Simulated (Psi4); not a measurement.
# CH3NO (formamide): a chain of runs

We compute a geometry optimisation (BP86-D3(BJ)/6-31G**), then vibrational wavenumbers, then the energy (MP2/cc-pVTZ) of CH3NO (formamide). 

The results are computed with Psi4 1.11.

### 1 Starting point

CH3NO: 6 atoms, total charge 0, spin state singlet. SMILES: `NC=O`. All atoms were displaced at random from a relaxed shape. The run starts from this shape.

Bond lengths: N1–C2 1.353 Å, C2–O3 1.148 Å, N1–H4 0.990 Å, N1–H5 0.997 Å, C2–H6 1.115 Å. Angles: N1–C2–O3 124.2°, N1–C2–H6 114.1°, O3–C2–H6 121.3°, C2–N1–H4 124.6°, C2–N1–H5 117.2°, H4–N1–H5 117.1°.

### 2 A structure relaxation at BP86-D3(BJ)/6-31G(d,p) (density fitting, Cartesian functions) (run 1)

ch3no.sdf reads:

```

     RDKit          3D

  6  5  0  0  0  0  0  0  0  0999 V2000
    0.1054   -0.5848   -0.3295 N   0  0  0  0  0  0  0  0  0  0  0  0
   -0.1405    0.5877    0.2989 C   0  0  0  0  0  0  0  0  0  0  0  0
   -1.1616    0.8869    0.7307 O   0  0  0  0  0  0  0  0  0  0  0  0
   -0.5557   -1.3142   -0.4375 H   0  0  0  0  0  0  0  0  0  0  0  0
    1.0568   -0.8011   -0.5336 H   0  0  0  0  0  0  0  0  0  0  0  0
    0.7683    1.2090    0.4754 H   0  0  0  0  0  0  0  0  0  0  0  0
  2  1  1  0
  3  2  2  0
  4  1  1  0
  5  1  1  0
  6  2  1  0
M  END
$$$$
```

calc.py reads:

```python
import psi4
from rdkit import Chem

psi4.set_memory('1600 MB')
psi4.set_num_threads(1)
psi4.set_output_file('run.log', False)

rd = Chem.SDMolSupplier('ch3no.sdf', removeHs=False, sanitize=False)[0]
xyz = rd.GetConformer().GetPositions()
atoms = '\n'.join(f'{a.GetSymbol()} {x:.4f} {y:.4f} {z:.4f}' for a, (x, y, z) in zip(rd.GetAtoms(), xyz))
geom = psi4.geometry('0 1\n' + atoms + '\nsymmetry c1')

options = {'geom_maxiter': 60}
psi4.set_options(options)

energy_value, wavefunction = psi4.optimize("bp86-d3(bj)/6-31G**", molecule=geom, return_wfn=True)
print(f'total energy {energy_value:.8f} hartree = {energy_value * 27.211386:.5f} eV')
print(geom.to_string(dtype='xyz', units='Angstrom'))
```

On the command line:

```sh
python calc.py
```

run.log:

```text
[...]
  Running in c1 symmetry.
[...]
  Nuclear repulsion =   73.036265651882445
[...]
  Multiplicity = 1
[...]
  Nalpha       = 12
  Nbeta        = 12
[...]
    Number of basis functions: 60
[...]
   @DF-RKS iter   0:  -169.90353413699066   -1.69904e+02   1.83635e-04
[...]
   @DF-RKS iter   8:  -169.90353158275181   -7.38964e-13   2.08867e-09 DIIS
[...]
    Orbital Energies [Eh]
    ---------------------
    Doubly Occupied:
       1A    -18.763644     2A    -14.054840     3A    -10.010044
       4A     -0.938479     5A     -0.828063     6A     -0.565511
       7A     -0.501560     8A     -0.423782     9A     -0.355053
      10A     -0.352896    11A     -0.234157    12A     -0.207042
[...]
  @DF-RKS Final Energy:  -169.90353158275181
   => Energetics <=
    Nuclear Repulsion Energy =             70.4947175325693536
    One-Electron Energy =                -370.5437578954147284
    Two-Electron Energy =                 152.1553258754598232
    DFT Exchange-Correlation Energy =     -22.0061859115262344
    Empirical Dispersion Energy =          -0.0036311838399905
    VV10 Nonlocal Energy =                  0.0000000000000000
    Total Energy =                       -169.9035315827518104
[...]
  -Total Gradient:
     Atom            X                  Y                   Z
    ------   -----------------  -----------------  -----------------
       1        0.000014798228     0.000026897988     0.000001997240
       2       -0.000058210084     0.000020034181     0.000015947490
       3        0.000047140461     0.000001889554    -0.000005872666
       4       -0.000012628486     0.000022187329     0.000016981655
       5       -0.000023394008    -0.000001832378     0.000007847097
       6        0.000020878763    -0.000002045337    -0.000002426188
[...]
```

The script printed:

```text
Optimizer: Optimization complete!
total energy -169.90353158 hartree = -4623.31058 eV
6
0 1 CH3NO
N                     0.557343614957    -0.874659639352    -0.534920658246
C                     0.267842183008     0.308899840182     0.090159623611
O                    -0.845592370420     0.640910638347     0.484454811823
H                    -0.191928246743    -1.545165132861    -0.692153602873
H                     1.499551662943    -1.101659706645    -0.839111543050
H                     1.179462740072     0.949917828761     0.201475521033
```

Wall time 37 s (1 thread of AMD EPYC 7R13 (Zen 3), shared host); peak memory 0.5 GiB.

Step by step:

```
step  energy from the first frame kept (eV)  largest force (eV/Å)
   0                                 0.0000                8.2710
   1                                -0.3618                1.6969
   2                                -0.3134                1.5551
   3                                -0.3964                0.1834
   4                                -0.3981                0.0463
   5                                -0.3983                0.0179
   6                                -0.3984                0.0117
   7                                -0.3985                0.0225
   8                                -0.3986                0.0293
   9                                -0.3986                0.0135
  10                                -0.3986                0.0033
```

After the run. Bond lengths: N1–C2 1.369 Å, C2–O3 1.227 Å, N1–H4 1.018 Å, N1–H5 1.016 Å, C2–H6 1.120 Å. Angles: N1–C2–O3 124.9°, N1–C2–H6 111.6°, O3–C2–H6 123.5°, C2–N1–H4 119.0°, C2–N1–H5 121.7°, H4–N1–H5 119.3°.

### 3 Vibrational wavenumbers at BP86-D3(BJ)/6-31G(d,p) (density fitting, Cartesian functions) (run 2)

input.in reads:

```
memory 1600 mb

molecule mol {
  0 1
  N      0.31824311    -1.14347139    -0.58434867
  C     -0.22883072     1.09312342     0.59690212
  O     -2.33291603     1.72052572     1.34202302
  H     -1.09767577    -2.41054031    -0.88148354
  H      2.09875818    -1.57243355    -1.15919391
  H      1.49388330     2.30446810     0.80726454
  units au
}

set t 298.15
set rotational_symmetry_number 1

result, w = freq("bp86-d3(bj)/6-31G**", return_wfn=True)
```

On the command line:

```sh
psi4 -i input.in -o input.out -n 1
```

input.out:

```text
[...]
  Running in c1 symmetry.
[...]
  Nuclear repulsion =   70.494704407488115
[...]
  Multiplicity = 1
[...]
  Nalpha       = 12
  Nbeta        = 12
[...]
    Number of basis functions: 60
[...]
   @DF-RKS iter   1:  -169.63145940924701   -1.04730e-01   1.33834e-02 DIIS/ADIIS
[...]
   @DF-RKS iter  11:  -169.90353100163964   -1.96962e-11   9.77255e-09 DIIS
[...]
  @DF-RKS Final Energy:  -169.90353100163964
   => Energetics <=
    Nuclear Repulsion Energy =             70.4986348473665316
    One-Electron Energy =                -370.5509550155259717
    Two-Electron Energy =                 152.1589076715163174
    DFT Exchange-Correlation Energy =     -22.0064871530173605
    Empirical Dispersion Energy =          -0.0036313519791419
    VV10 Nonlocal Energy =                  0.0000000000000000
    Total Energy =                       -169.9035310016396352
[...]
  -Total Gradient:
     Atom            X                  Y                   Z
    ------   -----------------  -----------------  -----------------
       1        0.000459253327    -0.000101587004    -0.000167094164
       2        0.000047790654     0.000099124601     0.000188217851
       3       -0.000001626818    -0.000030202051    -0.000043978016
       4       -0.000047317759     0.000053706222    -0.000003622839
       5       -0.000441372068     0.000156612845     0.000191684399
       6       -0.000028060748    -0.000110546028    -0.000130842375
[...]
  ==> Harmonic Vibrational Analysis <==
[...]
  Freq [cm^-1]                 130.8727            539.3799            642.4402
[...]
  Freq [cm^-1]                 996.8076           1014.3223           1237.9405
[...]
  Freq [cm^-1]                1380.6620           1564.9656           1779.0965
[...]
  Freq [cm^-1]                2844.7933           3495.5000           3643.0912
[...]
```

The script printed:

```text
Warning: used thermodynamics relations inappropriate for low-frequency modes: ['130.8727' '539.3799']
```

It took 2 min on 1 thread of AMD EPYC 7R13 (Zen 3), shared host; peak memory 0.44 GiB.

### 4 A single-point energy at MP2/cc-pVTZ (density fitting, density fitting for correlation) (run 3)

job.in reads:

```
memory 1.6 GB

molecule mol {
  N
  C 1 R2
  O 2 R3 1 A3
  H 1 R4 2 A4 3 D4
  H 1 R5 4 A5 2 D5
  H 2 R6 3 A6 1 D6

  R2 = 1.369435
  R3 = 1.226963
  A3 = 124.91727
  R4 = 1.017697
  A4 = 118.96653
  D4 = -0.18064
  R5 = 1.015785
  A5 = 119.30206
  D5 = 179.60738
  R6 = 1.119976
  A6 = 123.49302
  D6 = 179.96721
}

set {
  basis       cc-pVTZ
  freeze_core true
}

energy("mp2")
print_variables()
```

On the command line:

```sh
psi4 -n 1 job.in job.out
```

job.out:

```text
[...]
  Running in c1 symmetry.
[...]
  Nuclear repulsion =   70.494683682944256
[...]
  Multiplicity = 1
[...]
  Nalpha       = 12
  Nbeta        = 12
[...]
    Number of basis functions: 132
[...]
   @DF-RHF iter   1:  -168.88261084530774   -7.02692e-01   3.91473e-03 ADIIS/DIIS
[...]
   @DF-RHF iter  12:  -168.99767353423294   -7.38964e-12   4.54015e-09 DIIS
[...]
    Orbital Energies [Eh]
    ---------------------
    Doubly Occupied:
       1A    -20.527100     2A    -15.595407     3A    -11.360351
       4A     -1.374004     5A     -1.212344     6A     -0.846402
       7A     -0.742977     8A     -0.666842     9A     -0.603351
      10A     -0.564779    11A     -0.434317    12A     -0.419035
[...]
  @DF-RHF Final Energy:  -168.99767353423294
   => Energetics <=
    Nuclear Repulsion Energy =             70.4946836829442560
    One-Electron Energy =                -370.2908957012464271
    Two-Electron Energy =                 130.7985384840692404
    Total Energy =                       -168.9976735342329448
[...]
 Multipole Moments:
 ------------------------------------------------------------------------------------
     Multipole            Electronic (a.u.)      Nuclear  (a.u.)        Total (a.u.)
 ------------------------------------------------------------------------------------
 L = 1.  Multiply by 2.5417464519 to convert [e a0] to [Debye]
 Dipole X            :         -0.0010368            0.0049135            0.0038767
 Dipole Y            :         -0.8035589            1.8886608            1.0851020
 Dipole Z            :          1.1283895           -2.4289762           -1.3005867
 Magnitude           :                                                    1.6938084
[...]
```

Run time: 3.9 s. Hardware: 1 thread of AMD EPYC 7R13 (Zen 3), shared host; peak memory 0.25 GiB.

### 5 Summary of results

| quantity | value |
| --- | --- |
| run 1, BP86-D3(BJ)/6-31G**: total energy at the end | -169.90353 Eh |
| run 1, BP86-D3(BJ)/6-31G**: dipole moment | 3.76 D |
| run 1, BP86-D3(BJ)/6-31G**: HOMO energy | -5.63 eV |
| run 1, BP86-D3(BJ)/6-31G**: LUMO energy | -0.31 eV |
| run 1, BP86-D3(BJ)/6-31G**: HOMO–LUMO gap | 5.32 eV |
| run 1, BP86-D3(BJ)/6-31G**: dispersion energy | -9.53 kJ/mol |
| run 2, BP86-D3(BJ)/6-31G**: lowest harmonic wavenumber | 131 cm⁻¹ |
| run 2, BP86-D3(BJ)/6-31G**: highest harmonic wavenumber | 3643 cm⁻¹ |
| run 2, BP86-D3(BJ)/6-31G**: zero-point energy | 115.3 kJ/mol |
| run 2, BP86-D3(BJ)/6-31G**: ideal-gas entropy at 298.15 K (symmetry number 1 as used) | 62.7 cal/(mol K) |
| run 3, MP2/cc-pVTZ: total energy | -169.60427 Eh |
| run 3, MP2/cc-pVTZ: HOMO energy (Hartree–Fock orbitals) | -11.40 eV |
| run 3, MP2/cc-pVTZ: LUMO energy (Hartree–Fock orbitals) | 3.54 eV |
| run 3, MP2/cc-pVTZ: HOMO–LUMO gap (Hartree–Fock orbitals) | 14.94 eV |
| run 3, MP2/cc-pVTZ: correlation energy (3 core orbitals frozen) | -606.6 mEh |

In words: The optimisation (run 1, BP86-D3(BJ)/6-31G**) took 11 steps and changed the energy by -0.399 eV. All 12 modes (run 2, BP86-D3(BJ)/6-31G**) are real, so the shape is a minimum at this level.
